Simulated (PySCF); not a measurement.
1,1-difluoro-2-chlorocyclopropane, C₃H₃ClF₂.
Numbering: `[F:1][C:2]1([F:3])[CH2:4][C@H:5]1[Cl:6]` (hydrogens: H7, H8 on C4; H9 on C5)

Computed, not measured: PBE0-D3(BJ)/def2-SVP geometry optimisation, gas phase (PySCF).

Problem. What internal coordinates does the optimisation give?

Solution. 
```tsv
bond	length (Å)	order
F1–C2	1.336	single
C2–F3	1.329	single
C2–C4	1.479	single
C4–C5	1.525	single
C5–Cl6	1.746	single
C2–C5	1.483	single
C4–H7	1.093	single
C4–H8	1.093	single
C5–H9	1.093	single
```

Orders are formal, as drawn. A selection of angles:
```tsv
angle	degrees
F1–C2–F3	110.4
F1–C2–C4	119.5
F1–C2–C5	118.4
F3–C2–C4	119.5
F3–C2–C5	119.7
C4–C2–C5	62.0
C2–C4–C5	59.2
C2–C4–H7	118.9
C2–C4–H8	116.3
C5–C4–H7	117.4
C5–C4–H8	116.6
H7–C4–H8	116.3
C4–C5–Cl6	120.1
C4–C5–H9	117.3
Cl6–C5–H9	113.4
C2–C5–C4	58.9
C2–C5–Cl6	120.1
C2–C5–H9	116.8
```

Torsions: F1–C2–C4–C5 -108° (anticlinal); C2–C4–C5–Cl6 -109° (anticlinal); F1–C2–C5–C4 110° (anticlinal).

The 3-membered ring C2–C4–C5 has internal angles of 58.9° to 62.0°. The 3 C–C bonds span 1.479 Å (C2–C4, drawn single) to 1.525 Å (C4–C5, drawn single), a spread of 0.046 Å.

Point group: C1 (no symmetry element, even within 0.4 Å). Stationary, but not proved a minimum.

Run time: the PBE0-D3(BJ)/def2-SVP geometry optimisation behind this (9 atoms in its input) took 22 s (wall time) on one thread (processor not recorded).
